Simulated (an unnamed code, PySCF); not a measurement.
Pair of molecules: NH3 (SMILES N) (first 4 atoms) with C2H4 (SMILES C=C); geometry from B3LYP-D3(BJ)/def2-TZVP.
(charge 0, multiplicity 1):
```csv
atom,x (Å),y (Å),z (Å)
N,0.1230,-0.0871,-0.1661
H,0.3289,0.7078,-0.7604
H,0.7236,-0.8490,-0.4598
H,-0.8335,-0.3655,-0.3544
C,-0.4354,-0.3096,4.1403
C,0.3588,0.4238,3.3729
H,-1.1262,-1.0290,3.7157
H,-0.4311,-0.2251,5.2209
H,1.0471,1.1409,3.8068
H,0.3519,0.3355,2.2916
```

Counterpoise-corrected where a basis set is named; no monomer relaxation.

Correlated levels freeze the cores. CBS: X⁻³ extrapolation of the correlation energy, Hartree–Fock from the larger set.

The values were computed with the unnamed code; PySCF for the dispersion terms.

PBE/def2-TZVPPD gives -1.11 kcal/mol for the interaction energy.

Task: Where do these levels fall relative to PBE: PBE-D3(BJ)/def2-TZVPPD, r2SCAN/def2-TZVPPD, B3LYP/def2-TZVPPD, wB97M-V/def2-TZVPPD, B2PLYP/def2-TZVPPD, MP2/CBS(aug-cc-pVDZ, aug-cc-pVTZ), MP2/CBS(aug-cc-pVDZ, aug-cc-pVTZ) + ΔCCSD(T)/aug-cc-pVDZ.

Result: PBE-D3(BJ)/def2-TZVPPD -0.51; r2SCAN/def2-TZVPPD 0.25; B3LYP/def2-TZVPPD 0.54; wB97M-V/def2-TZVPPD -0.11; B2PLYP/def2-TZVPPD 0.28; MP2/CBS(aug-cc-pVDZ, aug-cc-pVTZ) -0.15; MP2/CBS(aug-cc-pVDZ, aug-cc-pVTZ) + ΔCCSD(T)/aug-cc-pVDZ -0.14 kcal/mol. 3 of 7 lie above PBE; the widest gap is to B3LYP/def2-TZVPPD.
